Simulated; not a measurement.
# Molecular dynamics of BFH$_{3}$N

The input (input.yaml):

```yaml
crystal:
  periodic: [false, false, false]
  atoms:
    - { symbol: B, position_ang: [-0.448216, -0.30092, 0.450328] }
    - { symbol: H, position_ang: [0.922766, -0.076032, 0.78985] }
    - { symbol: F, position_ang: [1.330027, 0.414195, -0.107652] }
    - { symbol: "N", position_ang: [-1.278049, -0.074087, -0.610534] }
    - { symbol: H, position_ang: [-2.256924, -0.342285, -0.608028] }
    - { symbol: H, position_ang: [-0.947706, 0.37913, -1.460163] }
basis:
  gaussian: { orbitals: def2-SVP }
hamiltonian:
  xc: b3lyp
  dispersion: d4
md:
  timestep: 0.5
  n_steps: 200
  ensemble: nve
  temperature: 300.0
  initial_velocities: maxwell_boltzmann
  seed: 3603
```

Run as:

```bash
$ dft run input.yaml --threads 1 --pin off --max-ram 2048MiB --backend cpu --events-out ev --progress --plain --runs-dir out
```

It starts at the highest image of a converged band. Of that band: Neighbouring images differ by up to 1.8 eV, so the band resolves the path poorly. A vibrational analysis at the climbing image gives one clearly imaginary mode, 848i cm⁻¹: a first-order saddle point.

Output, in part (step lines, the closing report, with atoms numbered from 0):

```
md step     0: t =     0.00 fs  T =   300.0 K  F+E_penalty+E_count = -4926.58163888 eV  E_kin = 0.155112 eV  conserved = -4926.42652688 eV  (24 SCF iters)
[... lines left out ...]
Total energy: -4926.55046658 eV, -181.0473903110 hartree
Atom 0 at    -0.955895    -0.513314     0.623664 Å, force    -0.113696     0.417788    -0.992276 eV/Å
Atom 1 at     1.324156     0.162063     0.549340 Å, force    -0.274947    -0.288193     0.551965 eV/Å
Atom 2 at     1.734783     0.555382    -0.180024 Å, force     0.054594     0.179117    -0.451610 eV/Å
Atom 3 at    -1.463479    -0.121122    -0.611796 Å, force     0.448055    -0.006570    -0.052091 eV/Å
Atom 4 at    -2.415984    -0.172451    -0.982704 Å, force     0.142965    -0.075872     0.324932 eV/Å
Atom 5 at    -0.797557     0.241508    -1.322297 Å, force    -0.256971    -0.226270     0.619080 eV/Å
Dipole moment:    -0.552702     0.049202    -0.485980 e Å
```

The steps, from the saved trajectory:

```csv
time (fs),T (K),potential energy less start (eV),conserved less start (meV/atom)
0,300,0.000,0.00
3,204,0.050,0.06
6,121,0.093,0.10
9,203,0.050,0.01
12,219,0.042,0.06
15,178,0.063,0.04
18,116,0.096,0.06
21,183,0.061,0.08
24,321,-0.011,0.03
27,353,-0.027,0.03
30,313,-0.007,0.06
33,336,-0.018,0.07
36,446,-0.076,-0.01
39,388,-0.045,0.07
42,287,0.007,0.05
45,256,0.023,0.06
48,317,-0.008,0.08
51,391,-0.047,-0.02
54,282,0.010,0.08
57,255,0.024,0.08
60,361,-0.032,-0.01
63,367,-0.034,0.06
66,297,0.002,0.04
69,209,0.047,0.03
72,202,0.051,0.07
75,274,0.014,0.05
78,252,0.025,0.00
81,125,0.091,0.05
84,93,0.108,0.11
87,204,0.050,0.03
90,248,0.027,-0.02
93,136,0.086,0.10
96,106,0.101,0.08
99,215,0.044,-0.02
```

All steps were run. The conserved energy stayed within 0.12 meV per atom of its start (net change -0.002 meV per atom), so the integration is sound. A run of 0.1 ps of so small a system gives no equilibrium averages. The orbitals stay closed-shell, which can raise the energy where a bond breaks towards radicals; this wasn't checked here.

Between its relaxed ends the band would form H2–F3 and break B1–H2, B1–F3. These pairs go: H2–F3 1.10 → 0.92 Å, B1–H2 1.43 → 2.38 Å, B1–F3 2.00 → 3.00 Å. In the last frame they stand as after the step (other bonds may differ from the relaxed reactants and products). It ends as BH2N + FH. Pairs count as bonded within 1.25 times the sum of covalent radii (0.12 Å more for H–H).

Last frame:

```xyz
6
Properties=species:S:1:pos:R:3
B -0.956 -0.513 0.624
H 1.324 0.162 0.549
F 1.735 0.555 -0.180
N -1.464 -0.121 -0.612
H -2.416 -0.172 -0.983
H -0.798 0.241 -1.322
```

Run time: 4.2 min on 1 thread of Arm Neoverse V1, with other jobs on the host, peak memory 0.099 GiB.
